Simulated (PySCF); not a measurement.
# 1,1-difluoro-2-methylpropane (C₄H₈F₂): electronic excitations at several levels of theory, part 2 of 2

PySCF 2.14.0. Atoms count from 0.

## 10. Ultraviolet spectrum: wB97X-D/def2-SVPD

What the job is given:

```
{"job": {"kind": "uv", "xc": "wB97X-D", "basis": "def2-SVPD", "ip": true}, "charge": 0, "multiplicity": 1}
C      1.436941     0.116024     0.180245
C      0.045696    -0.153154    -0.378890
C     -0.690111    -1.246244     0.385792
C     -0.782143     1.115601    -0.401220
F     -0.940416     1.602855     0.855379
F     -0.167697     2.076523    -1.130083
H      2.051945    -0.794725     0.140382
H      1.947758     0.903508    -0.391348
H      1.375756     0.442447     1.229429
H      0.137218    -0.457253    -1.436719
H     -1.669446    -1.473421    -0.064193
H     -0.102710    -2.175867     0.395472
H     -0.859516    -0.940986     1.429651
H     -1.789258     0.956247    -0.828615
```

Level: TDDFT wB97X-D/def2-SVPD, vertical, gas phase, core orbitals frozen in the response.

Standard output:

```text
coarse grid: 11480 points
cycle   1  E = -356.4507827154  dE =  6.548e-01  |g| = 6.791e-01  |ddm| = 4.663e+00
cycle   2  E = -356.4494534601  dE =  1.329e-03  |g| = 7.471e-01  |ddm| = 1.312e+00
cycle   3  E = -356.5376895386  dE = -8.824e-02  |g| = 4.888e-02  |ddm| = 6.563e-01
cycle   4  E = -356.5380965498  dE = -4.070e-04  |g| = 2.000e-02  |ddm| = 8.143e-02
cycle   5  E = -356.5381878218  dE = -9.127e-05  |g| = 3.738e-03  |ddm| = 3.502e-02
cycle   6  E = -356.5381915516  dE = -3.730e-06  |g| = 6.855e-04  |ddm| = 8.495e-03
final grid: 111016 points
cycle   7  E = -356.5885650967  dE = -1.156e-04  |g| = 7.518e-03  |ddm| = 1.470e-01
cycle   8  E = -356.5885659832  dE = -8.865e-07  |g| = 8.255e-03  |ddm| = 2.022e-02
cycle   9  E = -356.5885760572  dE = -1.007e-05  |g| = 4.460e-04  |ddm| = 5.733e-03
cycle  10  E = -356.5885761179  dE = -6.072e-08  |g| = 2.921e-04  |ddm| = 2.086e-03
cycle  11  E = -356.5885761374  dE = -1.951e-08  |g| = 3.498e-05  |ddm| = 5.467e-04
cycle  12  E = -356.5885761379  dE = -5.057e-10  |g| = 1.105e-05  |ddm| = 1.308e-04
converged SCF energy = -356.5885761379

Static polarisability (au): isotropic 52.007, principal 48.381 53.217 54.422

Singlet excitations
state   eV       nm        f      main configurations
  1   9.2789    133.6   0.05573   H->L 0.88
  2   9.6971    127.9   0.01131   H-1->L 0.86
  3   9.8847    125.4   0.03323   H-2->L 0.77, H->L+1 0.10
  4   9.9643    124.4   0.04254   H->L+1 0.53, H-2->L 0.12, H->L+4 0.09
  5  10.2051    121.5   0.01010   H->L+2 0.73, H->L+1 0.09
  6  10.3021    120.3   0.01342   H->L+3 0.74
  7  10.4949    118.1   0.02915   H-1->L+2 0.40, H-1->L+1 0.29, H-3->L 0.09
  8  10.5811    117.2   0.13567   H-1->L+1 0.46, H-1->L+2 0.20, H-1->L+3 0.15
  9  10.6892    116.0   0.03280   H-2->L+2 0.32, H->L+4 0.24, H->L+3 0.11
 10  10.7460    115.4   0.00762   H-2->L+1 0.25, H-2->L+2 0.19, H-4->L 0.14

Triplet excitations (Tamm-Dancoff, eV): 9.0750 9.4731 9.6827 9.7181
Vertical ionisation energy (delta-SCF) = 11.5979 eV
```

Wall time 3.2 min (1 thread of Arm Neoverse V2, shared host); peak memory 0.89 GiB.

This run: HOMO -11.20 eV, LUMO 2.29 eV; lowest singlet 9.28 eV.

## 11. Ultraviolet spectrum: LC-wPBE/def2-SVPD

Same as in step 10 but for these lines:

```diff
@@ -1,2 +1,2 @@
-{"job": {"kind": "uv", "xc": "wB97X-D", "basis": "def2-SVPD", "ip": true}, "charge": 0, "multiplicity": 1}
+{"job": {"kind": "uv", "xc": "LC-wPBE", "basis": "def2-SVPD", "ip": true}, "charge": 0, "multiplicity": 1}
 C      1.436941     0.116024     0.180245
```

Method: TDDFT LC-wPBE/def2-SVPD, vertical, gas phase, core orbitals frozen in the response.

Standard output:

```text
coarse grid: 11480 points
cycle   1  E = -356.3386866715  dE =  7.654e-01  |g| = 7.068e-01  |ddm| = 4.602e+00
cycle   2  E = -356.3530777966  dE = -1.439e-02  |g| = 7.315e-01  |ddm| = 1.306e+00
cycle   3  E = -356.4362019947  dE = -8.312e-02  |g| = 5.253e-02  |ddm| = 6.362e-01
cycle   4  E = -356.4367322881  dE = -5.303e-04  |g| = 1.994e-02  |ddm| = 8.689e-02
cycle   5  E = -356.4368346704  dE = -1.024e-04  |g| = 3.878e-03  |ddm| = 3.977e-02
cycle   6  E = -356.4368388791  dE = -4.209e-06  |g| = 7.275e-04  |ddm| = 1.008e-02
final grid: 111016 points
cycle   7  E = -356.5017756088  dE = -3.637e-05  |g| = 1.187e-02  |ddm| = 7.369e-02
cycle   8  E = -356.5017745114  dE =  1.097e-06  |g| = 1.273e-02  |ddm| = 1.945e-02
cycle   9  E = -356.5017988137  dE = -2.430e-05  |g| = 4.104e-04  |ddm| = 8.618e-03
cycle  10  E = -356.5017988640  dE = -5.035e-08  |g| = 2.056e-04  |ddm| = 1.108e-03
cycle  11  E = -356.5017988748  dE = -1.075e-08  |g| = 1.935e-05  |ddm| = 4.599e-04
cycle  12  E = -356.5017988750  dE = -2.142e-10  |g| = 6.954e-06  |ddm| = 7.344e-05
converged SCF energy = -356.5017988750

Static polarisability (au): isotropic 51.058, principal 47.621 52.219 53.335

Singlet excitations
state   eV       nm        f      main configurations
  1   9.6256    128.8   0.05555   H->L 0.75, H->L+1 0.13
  2  10.0872    122.9   0.00722   H-1->L 0.70, H->L+1 0.09
  3  10.2457    121.0   0.01758   H->L+1 0.37, H->L+4 0.12, H-1->L 0.09
  4  10.3414    119.9   0.05296   H-2->L 0.73
  5  10.5901    117.1   0.01942   H->L+3 0.57, H-3->L 0.09
  6  10.6236    116.7   0.01486   H->L+2 0.63
  7  10.8918    113.8   0.01733   H-1->L+2 0.45, H-1->L+1 0.10
  8  10.9607    113.1   0.19321   H-1->L+1 0.41, H-1->L+3 0.22
  9  11.0660    112.0   0.04554   H-2->L+2 0.23, H->L+3 0.18, H->L+4 0.12
 10  11.1445    111.3   0.01009   H-2->L+2 0.27, H-4->L 0.13, H-2->L+1 0.09

Triplet excitations (Tamm-Dancoff, eV): 9.2022 9.5693 9.7831 9.9638
Vertical ionisation energy (delta-SCF) = 11.8429 eV
```

Wall time 3.7 min (1 thread of Arm Neoverse V2, shared host); peak memory 0.96 GiB.

Key values: HOMO -12.04 eV, LUMO 2.36 eV; lowest singlet 9.63 eV.

## 12. Excited states and response: PBE0/6-31G*

Same as in step 11 but for these lines:

```diff
@@ -1,2 +1,2 @@
-{"job": {"kind": "uv", "xc": "LC-wPBE", "basis": "def2-SVPD", "ip": true}, "charge": 0, "multiplicity": 1}
+{"job": {"kind": "uv", "xc": "PBE0", "basis": "6-31G*"}, "charge": 0, "multiplicity": 1}
 C      1.436941     0.116024     0.180245
```

Method: TDDFT PBE0/6-31G*, vertical, gas phase, core orbitals frozen in the response.

Standard output:

```text
coarse grid: 11480 points
cycle   1  E = -356.4730311465  dE =  5.409e-01  |g| = 7.178e-01  |ddm| = 3.122e+00
cycle   2  E = -356.4082078127  dE =  6.482e-02  |g| = 9.687e-01  |ddm| = 1.128e+00
cycle   3  E = -356.5679585536  dE = -1.598e-01  |g| = 6.114e-02  |ddm| = 6.537e-01
cycle   4  E = -356.5686608256  dE = -7.023e-04  |g| = 2.667e-02  |ddm| = 7.395e-02
cycle   5  E = -356.5688314363  dE = -1.706e-04  |g| = 3.900e-03  |ddm| = 2.742e-02
cycle   6  E = -356.5688347255  dE = -3.289e-06  |g| = 1.119e-03  |ddm| = 4.596e-03
final grid: 111016 points
cycle   7  E = -356.5460923490  dE = -2.564e-05  |g| = 9.009e-03  |ddm| = 1.981e-02
cycle   8  E = -356.5460812382  dE =  1.111e-05  |g| = 1.198e-02  |ddm| = 1.769e-02
cycle   9  E = -356.5461105550  dE = -2.932e-05  |g| = 7.610e-04  |ddm| = 9.575e-03
cycle  10  E = -356.5461106697  dE = -1.147e-07  |g| = 1.872e-04  |ddm| = 6.915e-04
cycle  11  E = -356.5461106763  dE = -6.567e-09  |g| = 3.241e-05  |ddm| = 1.435e-04
cycle  12  E = -356.5461106765  dE = -2.221e-10  |g| = 1.193e-05  |ddm| = 3.869e-05
converged SCF energy = -356.5461106765

Static polarisability (au): isotropic 43.492, principal 40.533 44.392 45.551

Singlet excitations
state   eV       nm        f      main configurations
  1  10.1361    122.3   0.05339   H->L 0.96
  2  10.8151    114.6   0.03232   H->L+1 0.80
  3  10.8716    114.0   0.00793   H-1->L 0.97
  4  10.9505    113.2   0.04234   H-2->L 0.94
  5  11.3545    109.2   0.01331   H->L+2 0.80
  6  11.5027    107.8   0.02828   H->L+3 0.72
  7  11.6687    106.3   0.02493   H->L+4 0.77, H-1->L+1 0.12
  8  11.7754    105.3   0.02647   H-1->L+1 0.75, H->L+4 0.10
  9  11.8675    104.5   0.00572   H-3->L 0.55, H-2->L+1 0.22
 10  11.9338    103.9   0.02493   H-4->L 0.44, H-2->L+1 0.36

Triplet excitations (Tamm-Dancoff, eV): 9.5834 10.0892 10.1844 10.4857
```

Run time: 13 s. Hardware: 1 thread of Arm Neoverse V2, shared host; peak memory 0.6 GiB.

In short: HOMO -8.82 eV, LUMO 2.67 eV; lowest singlet 10.14 eV.

## 13. Run by run: electronic excitations

Excitations and ground-state properties, with basis size and wall time:

```csv
run,lowest singlet (eV),brightest (eV),f,gap (eV),α (Å³),μ (D),functions,time
HF/def2-SVPD,10.78,11.63,0.361,15.78,7.20,2.42,190,34 s
LDA/def2-SVPD,7.67,8.50,0.046,7.62,8.20,2.16,190,89 s
PBE/def2-SVPD,7.63,8.50,0.050,7.57,8.09,2.09,190,2.3 min
B3LYP/def2-SVPD,8.47,9.76,0.046,9.39,7.82,2.21,190,2.8 min
PBE0/def2-SVPD,8.72,10.01,0.053,9.89,7.75,2.20,190,2.8 min
BHandHLYP/def2-SVPD,9.49,10.68,0.139,11.93,7.51,2.32,190,2.9 min
CAM-B3LYP/def2-SVPD,9.01,10.31,0.116,12.02,7.72,2.26,190,3.1 min
wB97X-D/def2-SVPD,9.28,10.58,0.136,13.49,7.71,2.22,190,3.2 min
LC-wPBE/def2-SVPD,9.63,10.96,0.193,14.40,7.57,2.25,190,3.7 min
PBE0/6-31G*,10.14,10.14,0.053,11.49,6.44,1.86,100,13 s
```

## 14. What came out

What follows sums up all 2 parts.

| quantity | value |
| --- | --- |
| point group | C1 |
| rotational constants (main isotopes) | 4.70, 2.83, 2.38 GHz |
| lowest singlet (HF/def2-SVPD) | 10.78 eV (115 nm), f = 0.110 |
| brightest single state of those computed | state 6, 11.63 eV, f = 0.361 |
| lowest triplet | 9.94 eV |
| vertical ionisation energy (ΔSCF) | 11.78 eV |
| range of the lowest singlet | 7.63 to 10.78 eV |

**Reading.** Single values in the summary come from the first run of each kind that ended normally (HF/def2-SVPD), which need not be the best level. The optimisation took 8 steps and gained 0.136 eV; among the close pairs (by a distance rule), C3–H13 changed most, from 1.145 to 1.106 Å. The first singlet state (HOMO→LUMO 0.70) lies at 10.78 eV and is bright; of the 10 states computed, the strongest absorption comes from state 6 at 11.63 eV. The lowest triplet lies 0.85 eV below the lowest singlet (triplets in Tamm-Dancoff, singlets in full TDDFT). At HF/def2-SVPD, the highest states lie near or above the ionisation energy, where they hang on the basis. The orbital energy would give 13.16 eV for ionisation, ΔSCF gives 11.78 eV. The lowest singlet runs from 7.63 eV (PBE/def2-SVPD) to 10.78 eV (HF/def2-SVPD), while the orbital gap spans 7.57 to 15.78 eV. The lowest state need not be the same one in every run. The runs solved for a few states only, so the brightest column depends on that window.
